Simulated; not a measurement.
```xyz
14

C     1.8660   -1.7317   -1.6821
C     0.5572   -1.0239   -1.5582
C     0.1766   -0.3329   -0.5078
C    -0.1789    0.3301    0.5080
C    -0.5581    1.0224    1.5581
C    -1.8657    1.7323    1.6823
H     1.7127   -2.8019   -1.8555
H     2.4700   -1.6085   -0.7835
H     2.4326   -1.3508   -2.5381
H    -0.1237   -1.0903   -2.4054
H     0.1242    1.0898    2.4041
H    -2.4738    1.6028    0.7874
H    -2.4288    1.3589    2.5440
H    -1.7103    2.8036    1.8465
```

Charge 0, multiplicity 1.

Question: List the PBE0/def2-TZVPP orbital energies in eV (the Gaussian-basis code of the program). (An estimate is asked.)

Answer: The calculation gave: Occupied: -278.67, -278.67, -278.36, -278.31, -278.17, -278.17, -22.78, -22.00, -20.23, -18.61, -17.12, -14.03, -13.42, -12.09, -11.81, -11.69, -11.64, -10.64, -10.51, -9.31, -7.20, -6.35. Lowest empty: -1.07, 0.64, 1.84, 2.08, 2.48, 2.83, 3.33, 3.39.
